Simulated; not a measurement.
Species: H2, charge 0, singlet. H2 (SMILES [H][H]).
wB97X-D3(BJ)/def2-SVP geometry:
```
H
H 1 0.7599
```
Charge 0, spin multiplicity 1.

Hartree-Fock and MP2 correlation energies in hartree. UHF or UKS for unpaired electrons; spin-orbit terms are left out. Cores are frozen in correlated methods. No relativity.

```json
[
 {"basis": "cc-pVTZ", "X": "3", "E(HF)": "-1.13255", "E(corr, MP2)": "-0.03175"},
 {"basis": "cc-pVQZ", "X": "4", "E(HF)": "-1.13303", "E(corr, MP2)": "-0.03318"},
 {"basis": "cc-pV5Z", "X": "5", "E(HF)": "-1.13318", "E(corr, MP2)": "withheld"}
]
```

**Question.** Fit E(corr) = E∞ + A/X³ to X = 3 and 4, predict X = 5, and compare with the run.

**Answer.** A = (-0.03175 - (-0.03318))/(1/27 - 1/64) = 0.0668; E∞ = -0.03318 - A/64 = -0.03422; at X = 5, E∞ + A/125 = -0.03369. The run gave -0.03372, 0.03 mEh below the prediction. The same form on X = 4 and 5 gives E∞ = -0.03429, 0.06 mEh below the first estimate.
